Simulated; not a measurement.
Someone proposes this structure and relaxes it. [BeH]+, multiplicity 3.

```xyz
2

Be     0.4866     0.1222    -0.4762
H     -0.4866    -0.1222     0.4762
```
Charge +1, spin multiplicity 3.

Level of theory: PBE/def2-TZVP, unrestricted.

After 7 energy evaluations the energy has fallen by 107.9 kJ/mol and it ends as a complex of Be + H (closest contact Be1···H2 2.5 Å, total charge +1). Against the intended bonding: No longer counted as bonds: Be1–H2 (1.38 → 2.48 Å). The end point (C∞v): minimum.

Final geometry:
```xyz
2

Be     0.8706     0.2186    -0.8520
H     -0.8706    -0.2186     0.8520
```

At this level the state lies 267.9 kJ/mol above the end found at multiplicity 1. At the end point <S²> = 2.00. Which piece holds the charge and spin is not read from the run. Bonds are judged by distance (1.2 times the sum of covalent radii, 1.32 for bridging hydrogen, 1.5 where pieces are held stiffly; atoms across a flat four-ring of two O, N, S or halogen bridges, and doubly bridged s-block atoms, are not joined).
